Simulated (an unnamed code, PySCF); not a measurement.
Species: CH3AlF, charge 0, multiplicity 2. It need not be the lowest isomer of its formula. 
Geometry from a B3LYP-D3(BJ)/def2-TZVP (unnamed code) optimisation:
SMILES: [CH3][Al][F]
```xyz
6

Al     0.5137    -0.1059     0.2760
C     -0.0666     1.3295    -0.9526
H     -0.9280     1.8408    -0.5137
H     -0.3838     0.8772    -1.8965
H      0.7177     2.0590    -1.1523
F     -0.6316    -1.2642     0.6323
```
Charge 0, spin multiplicity 2.
A spin state is the lowest found, not a proven ground state.

Property: enthalpy of formation at 298 K (from the atomisation energy, B3LYP-D3(BJ)/def2-TZVP harmonic zero-point and thermal terms from PySCF, and the atoms' enthalpies of formation in the G2/97 table; no spin-orbit terms, and no core term in the frozen-core levels), in kcal/mol. Cores are frozen in the correlated levels unless marked. Open shells are spin-unrestricted. Spin-orbit coupling is left out. No relativistic terms. The coupled-cluster limit lacks core correlation, which all-electron functionals hold. CBS(X,Y): correlation extrapolated as X^-3; Hartree-Fock from the larger set. The bracket is a focal-point correction in the basis named.

```tsv
level	program	enthalpy of formation at 298 K (kcal/mol)	minus last row
B3LYP/def2-TZVPD	unnamed code	-56.8	5.3
r2SCAN0-D4/def2-TZVPD	unnamed code + dftd4	-56.8	5.3
CAM-B3LYP/def2-TZVPD	unnamed code	-61.4	0.7
LC-wPBE-D4/def2-TZVPD	unnamed code + dftd4	-64.2	-2.1
MP2/cc-pV(T+d)Z	unnamed code	-59.9	2.2
CCSD/cc-pV(D+d)Z	unnamed code	-14.4	47.7
RI-MP2/CBS(cc-pV(T+d)Z,cc-pV(Q+d)Z)+[CCSD(T)-MP2]/cc-pV(T+d)Z	unnamed code	-62.1	0.0
```
